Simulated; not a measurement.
Input for the program: U-r2SCAN/cc-pVTZ on CF4 (SMILES FC(F)(F)F), a point of a bond scan (R = 1.061 Å).

Input:
```yaml
crystal:
  periodic: [false, false, false]
  atoms:
    - {symbol: F, position_ang: [-0.04070380, -0.82853110, -0.66123214]}
    - {symbol: C, position_ang: [0.00000000, 0.00000000, -0.00000000]}
    - {symbol: F, position_ang: [-0.13658898, 1.12376048, -0.69055263]}
    - {symbol: F, position_ang: [-0.97996452, -0.09483379, 0.88827541]}
    - {symbol: F, position_ang: [1.16743325, 0.00673719, 0.62881741]}
basis:
  gaussian:
    orbitals: cc-pVTZ
hamiltonian:
  xc: {name: r2SCAN}
magnetization: {spin_polarized: true, initial_magnetization: 0}
```

Program output:

```
WARN dft: RAYON_NUM_THREADS=2 ignored (pool sized by the plan → 2); use --threads N
Functional definition: r2SCAN
integrals: 0.05 GiB planned
748 factors; their error is unknown
mean field: 0.60 GiB planned
mean field evaluation 1: about -11899.5109 eV, gradient 3.4e1 eV
mean field evaluation 2: about -11897.3665 eV, gradient 4.5e1 eV
mean field evaluation 4: about -11902.0651 eV, gradient 1.1e0 eV
mean field evaluation 8: about -11902.0261 eV, gradient 3.4e-2 eV
mean field evaluation 16: about -11902.0261 eV, gradient 9.7e-6 eV
mean field -11902.02605354 eV, -437.3913899847 hartree, gradient 9.7e-6 eV, S^2 0.000000; 0 other end points of the search recorded, 0 dependent functions left out
reference -11902.02605725 eV, -437.3913901210 hartree; 21, 21 occupied and 129, 129 virtual orbitals, 748 factors
Total energy: -11902.02605725 eV, -437.3913901210 hartree
```

Self-consistency was reached.

Cost: roughly 6 core-seconds.
